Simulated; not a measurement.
## Al₂H₂ (H-bridged), singlet in 6-31G: errors against full CI

Geometry: a point of a breathe scan, not a stationary point.

| atom | x (Å) | y (Å) | z (Å) |
| --- | --- | --- | --- |
| Al | 0.0000 | 0.2221 | 3.0366 |
| Al | 0.0000 | -0.0463 | -3.2819 |
| H | 0.0000 | -1.6524 | 6.4356 |
| H | 0.0000 | -3.0519 | 0.1315 |

Basis 6-31G. Only valence electrons are correlated (noble-gas cores frozen), which leaves 8 electrons in 20 orbitals. R marks a restricted (for open shells ROHF) determinant, U an unrestricted one. Active spaces: pair = (2e, 2o) about the gap; valence = (8e, 10o) chosen from the atoms' valence shells.

Full CI is exact within this basis and frozen core; it isn't the basis-set limit. The frozen core follows each run's orbitals, which can shift R against U totals by a few meV.

Unrestricted rows (U) aren't spin-pure: their determinants' ⟨S²⟩ exceeds S(S+1) by up to 1.95, so they mix in states of higher spin.

The UHF ⟨S²⟩ is 1.953 and the T1 diagnostic (RCCSD) is 0.1931. The largest doubles amplitude (RCCSD) is 0.508.

| level | E − E(full CI) (mEh) | share of correlation (%) | wall time |
| --- | --- | --- | --- |
| RHF | 228.39 | 0.00 | – |
| UHF | 65.77 | 71.20 | – |
| RMP2 | 114.46 | 49.88 | – |
| UMP2 | 31.21 | 86.33 | – |
| CISD | 71.40 | 68.74 | 0.48 s |
| RCCSD* | 5.76 | 97.48 | – |
| UCCSD* | 2.94 | 98.71 | – |
| RCCSD(T)* | -5.50 | 102.41 | 2.8 s |
| UCCSD(T)* | 1.83 | 99.20 | 35 s |
| BCCD(T)* | 0.40 | 99.83 | 2.7 s |
| RCCSDT* | 0.65 | 99.72 | – |
| UCCSDT* | 0.16 | 99.93 | – |
| RCCSDT(Q)* | -0.72 | 100.31 | 4.8 s |
| UCCSDT(Q)* | 0.05 | 99.98 | 60 s |
| RCCSDTQ* | 0.06 | 99.98 | 45 s |
| CASSCF (valence space) | 12.18 | 94.67 | – |
| NEVPT2 (valence space) | 5.37 | 97.65 | 13 s |
| MRCISD (valence space) | 0.39 | 99.83 | – |
| MRCISD+Q (valence space) | 0.20 | 99.91 | 15 s |

An asterisk marks runs whose energy the program itself flagged as in doubt.

The correlation energy at full CI, counted from RHF, is -6.215 eV. That run took 11 min on 1 thread of Arm Neoverse V1, shared host over 11,765,097 determinants.

Run but not shown, since their state or frozen core can't be matched to the reference's or they repeat it: CASSCF (pair space), NEVPT2 (pair space).

Times hold each run's SCF and search for its determinant on a shared host, so for small cases they say little of a method's own cost; they ran on 1 thread of Arm Neoverse V1.

Not variational, and here over 5 meV under the exact energy: RCCSD(T), RCCSDT(Q).

The full-CI state has the irrep A' of Cs, in the program's axes.

Natural occupations of full CI about the gap: 1.905 1.904 1.418 1.234 0.751 0.567 0.054 0.053 0.042 0.042; effectively unpaired electrons, Σ n²(2−n)², 3.22. No single determinant describes this state well, so single-reference rows can miss without a flag.
